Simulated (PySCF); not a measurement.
thiophene (C4H4S), SMILES s1cccc1. Heavy atoms are numbered as in [cH:1]1[cH:2][cH:3][s:4][cH:5]1. Hydrogens are named by the atom that carries them.

Geometry optimised at B3LYP-D3(BJ)/def2-SVP.

Computed with HF/def2-TZVP in PySCF.

ESP charges are fitted to the potential on shells at 1.4 to 2.0 van der Waals radii. Atomic charges (e), one atom of each kind:

| atom | Löwdin | IAO | Mulliken | ESP fit | meta-Löwdin |
|---|---|---|---|---|---|
| C1 (CH) | -0.21 | -0.17 | -0.18 | -0.15 | -0.13 |
| C3 (CH) | -0.39 | -0.31 | -0.18 | -0.28 | -0.25 |
| S4 | 0.66 | 0.33 | 0.13 | 0.05 | 0.27 |
| H on C1 | 0.14 | 0.15 | 0.14 | 0.17 | 0.12 |
| H on C3 | 0.12 | 0.16 | 0.16 | 0.24 | 0.13 |

Question: Give the Mayer and Wiberg (Löwdin basis) orders of the bonds. (Estimate from the structure and the level; the computed values follow.)

Answer: 
```json
[
 {"bond": "C1–C2", "Mayer": "1.23", "Wiberg": "1.41"},
 {"bond": "C2–C3", "Mayer": "1.73", "Wiberg": "1.85"},
 {"bond": "C3–S4", "Mayer": "1.23", "Wiberg": "1.52"},
 {"bond": "C1–C5", "Mayer": "1.73", "Wiberg": "1.85"},
 {"bond": "S4–C5", "Mayer": "1.23", "Wiberg": "1.52"}
]
```
